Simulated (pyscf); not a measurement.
Four-centre exchange: H₂N–SiH₂–Cl + water (H₂O) → H₂N–SiH₂–OH + hydrogen chloride (HCl)

Gas phase, singlet surface, charge 0. Bonds broken: Si2–Cl3, O8–H9. Bonds formed: Si2–O8, Cl3–H9. Single points on ωB97X-D3(BJ)/def2-SVP structures (PySCF, gas phase). MP2 and CC: frozen core, UHF for open shells. ΔMP2 is the change of the MP2 total energy from the triple- to the quadruple-zeta basis.

Transition state (Å):

```xyz
10

N      0.0294     0.3711    -1.2322
Si    -0.7138    -0.5273    -0.0020
Cl    -1.6560     1.6903     0.8104
H     -0.1862     1.3483    -1.3893
H      0.7884    -0.0086    -1.7847
H      0.0556    -1.8190    -0.0862
H     -2.1273    -0.9548     0.0678
O     -0.1009    -0.2499     1.7657
H     -0.6298     0.6136     1.9389
H     -0.2896    -0.9458     2.4135
```

One imaginary mode, 164i cm⁻¹; descent along it reached the two sides named, in the forms told below.

| bond | change | reactant side (Å) | saddle | product side |
|---|---|---|---|---|
| Si2–Cl3 | breaks | 2.110 | 2.543 | 3.7 |
| O8–H9 | breaks | 0.967 | 1.027 | 1.804 |
| Si2–O8 | forms | 3.0 | 1.891 | 1.701 |
| Cl3–H9 | forms | 2.535 | 1.867 | 1.308 |

Electronic energies relative to the separated reactants (kcal/mol):

```
level                             barrier  reaction energy  reverse barrier
--------------------------------  -------  ---------------  ---------------
ωB97X-D3(BJ)/def2-TZVP               14.0             +2.6             11.4
PBE/def2-TZVP                        12.1             +1.8             10.2
r²SCAN/def2-TZVP                     11.8             +1.1             10.8
B3LYP-D3(BJ)/def2-TZVP               13.5             +0.8             12.7
PBE0-D3(BJ)/def2-TZVP                12.2             +2.3              9.9
M06-2X/def2-TZVP                     12.6             +0.4             12.2
ωB97M-D3(BJ)/def2-TZVP               13.2             +0.8             12.4
HF/def2-TZVP                         25.6             -0.3             25.8
MP2/def2-QZVPP                       14.9             +2.0             12.9
CCSD/def2-TZVPP                      17.8             +0.3             17.5
CCSD(T)/def2-TZVPP                   16.1             +0.5             15.5
CCSD(T)/def2-TZVPP + ΔMP2(QZVPP)     16.0             +1.2             14.8
```

With CCSD(T)/def2-TZVPP + ΔMP2(QZVPP) energies and thermal terms (ideal gas, 1 atm, RRHO with modes under 100 cm⁻¹ raised to 100, one conformer, R ln 2 for chiral ones without a mode under 150 cm⁻¹), in kcal/mol:

```csv
T (K),ΔH‡,ΔG‡,ΔH,ΔG
298,16.5,27.6,-0.4,-0.3
600,16.4,38.9,0.0,-0.3
900,16.7,50.1,+0.5,-0.6
1200,17.3,61.2,+1.0,-1.0
```

On the product side the descent ends in a complex, 6.3 kcal/mol under the separated species and 17.7 kcal/mol under the saddle at ωB97X-D3(BJ)/def2-TZVP. One saddle was located; it need not be the lowest between these sides. The CCSD(T) − MP2 part came from the unnamed code, without density fitting, on the same reference.
